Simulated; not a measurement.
Input (BLYP/def2-TZVPD):

Input:
```yaml
crystal:
  periodic: [false, false, false]
  atoms:
    - {symbol: H, position_ang: [0.01116471, -0.02286316, 2.10006054]}
    - {symbol: N, position_ang: [0.00552309, 0.00699052, 1.09243157]}
    - {symbol: C, position_ang: [-0.01584127, 1.14164578, 0.26594390]}
    - {symbol: C, position_ang: [0.01804917, -1.10159074, 0.27979305]}
    - {symbol: C, position_ang: [-0.01776430, 0.81027342, -1.07692710]}
    - {symbol: C, position_ang: [0.00437150, -0.63979611, -1.02364815]}
    - {symbol: H, position_ang: [-0.02792192, 2.11063355, 0.75657241]}
    - {symbol: H, position_ang: [0.03526148, -2.09640134, 0.70960952]}
    - {symbol: H, position_ang: [0.00994351, -1.30349671, -1.88423371]}
basis:
  gaussian:
    orbitals: def2-TZVPD
hamiltonian:
  xc: {name: BLYP}
total_charge: -1
output: {forces: true}
```

Output:

```
WARN dft: RAYON_NUM_THREADS=4 ignored (pool sized by the plan → 4); use --threads N
Functional definition: BLYP
integrals: 0.11 GiB planned
1079 factors; their error is unknown
mean field: 1.08 GiB planned
mean field evaluation 1: about -5691.0450 eV, gradient 6.0e1 eV
mean field evaluation 2: about -5502.5446 eV, gradient 2.1e2 eV
mean field evaluation 4: about -5698.0739 eV, gradient 3.5e1 eV
mean field evaluation 8: about -5701.0924 eV, gradient 2.4e-1 eV
mean field evaluation 16: about -5701.0611 eV, gradient 3.1e-3 eV
mean field -5701.06105709 eV, -209.5101295299 hartree, gradient 2.0e-5 eV, S^2 0.000000; 0 other end points of the search recorded, 0 dependent functions left out
the calculation of the forces begins
reference -5701.06141700 eV, -209.5101427564 hartree; 18, 18 occupied and 203, 203 virtual orbitals, 1079 factors
Total energy: -5701.06141700 eV, -209.5101427564 hartree
Atom 0 at     0.011165    -0.022863     2.100061 Å, force     0.002740    -0.013502     0.492311 eV/Å
Atom 1 at     0.005523     0.006991     1.092432 Å, force    -0.002181     0.156445     0.034510 eV/Å
Atom 2 at    -0.015841     1.141646     0.265944 Å, force    -0.006560     0.471173     0.105505 eV/Å
Atom 3 at     0.018049    -1.101591     0.279793 Å, force     0.005699    -0.367118     0.031979 eV/Å
Atom 4 at    -0.017764     0.810273    -1.076927 Å, force    -0.000157    -0.051166    -0.180182 eV/Å
Atom 5 at     0.004372    -0.639796    -1.023648 Å, force    -0.002148    -0.034084    -0.516562 eV/Å
Atom 6 at    -0.027922     2.110634     0.756572 Å, force    -0.002467     0.198181     0.101012 eV/Å
Atom 7 at     0.035261    -2.096401     0.709610 Å, force     0.004031    -0.232451     0.102120 eV/Å
Atom 8 at     0.009944    -1.303497    -1.884234 Å, force     0.001042    -0.127477    -0.170693 eV/Å
Dipole moment:     0.014467    -0.589948     1.081558 e Å
```
